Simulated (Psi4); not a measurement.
# CCSD/cc-pVDZ (sweep point 6) run of AlNH6 (Al(NH3)H3)

Aim: the vertical ionisation energy of AlNH6 (Al(NH3)H3) at CCSD/cc-pVDZ (sweep point 6), from 2 runs. 

The results are computed with Psi4 1.11.

4 further runs of the same task are left out: 4 set aside as unsound or not needed.

### 1 The structure to begin with

AlNH6: 8 atoms, total charge 0, spin state singlet. SMILES: `[H][Al]([H])([H])<-[NH3]`. Geometry: a GFN2-xTB relaxation, a rough one for these elements and not checked as a minimum.

Bond lengths: Al1–N2 2.053 Å, N2–H3 1.017 Å, N2–H4 1.018 Å, N2–H5 1.018 Å, Al1–H6 1.570 Å, Al1–H7 1.570 Å, Al1–H8 1.571 Å. Some angles: Al1–N2–H3 110.9°, Al1–N2–H4 110.3°, Al1–N2–H5 110.8°, N2–Al1–H6 97.7°, N2–Al1–H7 97.7°, N2–Al1–H8 97.9°, H3–N2–H4 108.2°, H3–N2–H5 108.3°, H4–N2–H5 108.2°, H6–Al1–H7 118.1°.

### 2 The energy at CCSD/cc-pVDZ (sweep point 6)

File input.in:

```
memory 1600 MB

molecule m {
  Al    -0.003210     0.003300    -1.081610
  N      0.001320    -0.005080     0.971240
  H     -0.947740     0.031660     1.336200
  H      0.509990     0.801710     1.326690
  H      0.448970    -0.846490     1.328250
  H      1.552450    -0.025230    -1.294610
  H     -0.753790     1.367490    -1.284780
  H     -0.807980    -1.327350    -1.301380
  symmetry c1
}

set {
  puream          true
  scf_type        pk
  num_frozen_docc 6
  d_convergence   1e-08
  e_convergence   1e-08
}

e_tot, wfn = energy("ccsd/cc-pVDZ", return_wfn=True)
```

On the command line:

```bash
$ psi4 -i input.in -o input.out -n 1
```

input.out:

```text
[...]
  Running in c1 symmetry.
[...]
  Nuclear repulsion =   62.584948828071589
[...]
  Multiplicity = 1
[...]
  Nalpha       = 13
  Nbeta        = 13
[...]
    Number of basis functions: 62
[...]
   @RHF iter   1:  -299.80525904894210   -6.86123e-01   5.27166e-03 ADIIS/DIIS
[...]
   @RHF iter  10:  -299.87028536155941   -8.52651e-13   2.15415e-09 DIIS
[...]
    Orbital Energies [Eh]
    ---------------------
    Doubly Occupied:
       1A    -58.417731     2A    -15.641624     3A     -4.835760
       4A     -3.150855     5A     -3.149060     6A     -3.149056
       7A     -1.236523     8A     -0.718881     9A     -0.718568
      10A     -0.614461    11A     -0.475290    12A     -0.389614
      13A     -0.389601
[...]
  @RHF Final Energy:  -299.87028536155941
   => Energetics <=
    Nuclear Repulsion Energy =             62.5849488280715889
    One-Electron Energy =                -539.1364207579906633
    Two-Electron Energy =                 176.6811865683596636
    Total Energy =                       -299.8702853615594677
[...]
 Multipole Moments:
 ------------------------------------------------------------------------------------
     Multipole            Electronic (a.u.)      Nuclear  (a.u.)        Total (a.u.)
 ------------------------------------------------------------------------------------
 L = 1.  Multiply by 2.5417464519 to convert [e a0] to [Debye]
 Dipole X            :         -0.0060950            0.0113634            0.0052683
 Dipole Y            :         -0.0044269           -0.0033348           -0.0077617
 Dipole Z            :         -0.5530316            2.6480960            2.0950644
 Magnitude           :                                                    2.0950854
[...]
      * MP2 total energy                      = -300.141279979213209
[...]
      * CCSD total energy                     = -300.179725953981176
[...]
```

It took 4.2 s on 1 thread of AMD EPYC 9B45 (Zen 5), shared host; peak memory 0.3 GiB.

### 3 The doublet cation at the same level

File job.inp:

```
memory 1600 MB

molecule molecule1 {
  1 2
  Al    -0.003210     0.003300    -1.081610
  N      0.001320    -0.005080     0.971240
  H     -0.947740     0.031660     1.336200
  H      0.509990     0.801710     1.326690
  H      0.448970    -0.846490     1.328250
  H      1.552450    -0.025230    -1.294610
  H     -0.753790     1.367490    -1.284780
  H     -0.807980    -1.327350    -1.301380
  units angstrom
  symmetry c1
}

set {
  basis           cc-pVDZ
  reference       uhf
  puream          true
  scf_type        pk
  num_frozen_docc 6
  d_convergence   1e-08
  e_convergence   1e-08
  maxiter         150
}

energy_value, wavefunction = energy("ccsd", return_wfn=True)
```

On the command line:

```bash
$ psi4 -i job.inp -o job.out -n 1
```

job.out:

```text
[...]
  Running in c1 symmetry.
[...]
  Nuclear repulsion =   62.584948828071589
[...]
  Multiplicity = 2
[...]
  Nalpha       = 13
  Nbeta        = 12
[...]
    Number of basis functions: 62
[...]
   @UHF iter   1:  -299.43736989844399   -3.18233e-01   5.22331e-03 DIIS/ADIIS
[...]
   @UHF iter  18:  -299.52150006862701   -1.42109e-12   4.42024e-09 DIIS
[...]
   @S^2 Observed:                8.282919583E-01
[...]
    Orbital Energies [Eh]
    ---------------------
    Alpha Occupied:
       1A    -58.699232     2A    -15.831910     3A     -5.115977
       4A     -3.435444     5A     -3.428688     6A     -3.426690
       7A     -1.425486     8A     -0.908606     9A     -0.907171
      10A     -0.886640    11A     -0.781404    12A     -0.749245
      13A     -0.625655
    Alpha Virtual:
      14A     -0.088118    15A     -0.036247    16A     -0.030035
      17A     -0.004360    18A      0.062916    19A      0.067629
      20A      0.072358    21A      0.139072    22A      0.143012
      23A      0.162448    24A      0.179031    25A      0.202187
[...]
  @UHF Final Energy:  -299.52150006862701
   => Energetics <=
    Nuclear Repulsion Energy =             62.5849488280715889
    One-Electron Energy =                -532.7458550342746548
    Two-Electron Energy =                 170.6394061375760884
    Total Energy =                       -299.5215000686270059
  UHF NO Occupations:
  HONO-2 :   11  A 1.9997749
  HONO-1 :   12  A 1.9603282
[...]
 Multipole Moments:
 ------------------------------------------------------------------------------------
     Multipole            Electronic (a.u.)      Nuclear  (a.u.)        Total (a.u.)
 ------------------------------------------------------------------------------------
 L = 1.  Multiply by 2.5417464519 to convert [e a0] to [Debye]
 Dipole X            :          0.3763596            0.0113634            0.3877229
 Dipole Y            :          0.6392525           -0.0033348            0.6359177
 Dipole Z            :         -1.9241895            2.6480960            0.7239065
 Magnitude           :                                                    1.0386342
[...]
      * MP2 total energy                      = -299.771623440401697
[...]
      * CCSD total energy                     = -299.810615813433799
[...]
```

Wall time 8.1 s (1 thread of AMD EPYC 9B45 (Zen 5), shared host); peak memory 0.31 GiB.

### 4 Summary of results

Level: CCSD/cc-pVDZ (sweep point 6), 6 core orbitals frozen.

```
                                                                  quantity          value
                                               singlet AlNH6: total energy  -300.17973 Eh
                        singlet AlNH6: HOMO energy (Hartree–Fock orbitals)      -10.60 eV
                        singlet AlNH6: LUMO energy (Hartree–Fock orbitals)        2.99 eV
                      singlet AlNH6: HOMO–LUMO gap (Hartree–Fock orbitals)       13.59 eV
                singlet AlNH6: correlation energy (6 core orbitals frozen)     -309.4 mEh
                                              singlet AlNH6: T1 diagnostic          0.008
                                              doublet cation: total energy  -299.81062 Eh
doublet cation: HOMO energy (Hartree–Fock orbitals) (highest over α and β)      -15.96 eV
 doublet cation: LUMO energy (Hartree–Fock orbitals) (lowest over α and β)       -8.45 eV
               doublet cation: correlation energy (6 core orbitals frozen)     -289.1 mEh
                         doublet cation: ⟨S²⟩ of the reference determinant          0.828
                                             doublet cation: T1 diagnostic          0.027
                        vertical ionisation energy (to the doublet cation)      10.044 eV
```

Removing an electron at fixed nuclei costs 10.04 eV (969 kJ/mol).
